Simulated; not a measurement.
Redistribution: C4H8 + C4H10S → C3H6S + C5H12

Species: C4H8 `C=CCC`, singlet; C4H10S (1-butanethiol) `CCCCS`, singlet; C3H6S (allyl mercaptan) `C=CCS`, singlet; C5H12 (pentane) `CCCCC`, singlet. The partners trade CH3 for SH; both sit on C, so the bond types are kept.

Shapes, held fixed at every level: PBE0-D4/def2-TZVP. Flexible molecules stand in one conformer, not always the lowest. Programs: an electronic-structure code. Electronic energies: no zero-point or thermal term.

```tsv
level	kind	ΔE (kJ/mol)	less CCSD(T)/CBS estimate
SPW92/def2-TZVPP	LDA	+5.7	-1.4
PBE-D4/def2-TZVPP	GGA	+5.8	-1.3
BHLYP-D4/def2-TZVPP	global hybrid	+6.9	-0.2
r2SCAN0-D4/def2-TZVPP	global hybrid	+7.3	+0.2
wB97X-V/def2-TZVPP	range-separated hybrid	+7.3	+0.2
MP2/def2-SVP	perturbation theory	+7.6	+0.5
MP2/def2-TZVPP	perturbation theory	+7.0	-0.1
CCSD(T)/CBS estimate	coupled cluster or CI	+7.1	0.0
```

The highest level, CCSD(T)/CBS estimate, gives ΔE = +7.1 kJ/mol; the levels span +5.7 to +7.6. The column of differences is taken from that level and isn't an error. No measured value is set beside it here. The CBS estimate extrapolates MP2 from def2-TZVPP and def2-QZVPP and adds CCSD(T) − MP2 in the triple-zeta set, cores frozen.

Run times: 31 of the runs behind this (inputs of 10 to 17 atoms) took 0.9 s to 18 min of wall time each (median 4.8 s), on 2 to 4 threads of AMD EPYC 7R13 or Arm Neoverse V1 (where recorded), plus one NVIDIA H100 GPU for 7 of the runs. Some hosts and some GPUs were shared, so the times are rough. The program was a development build.
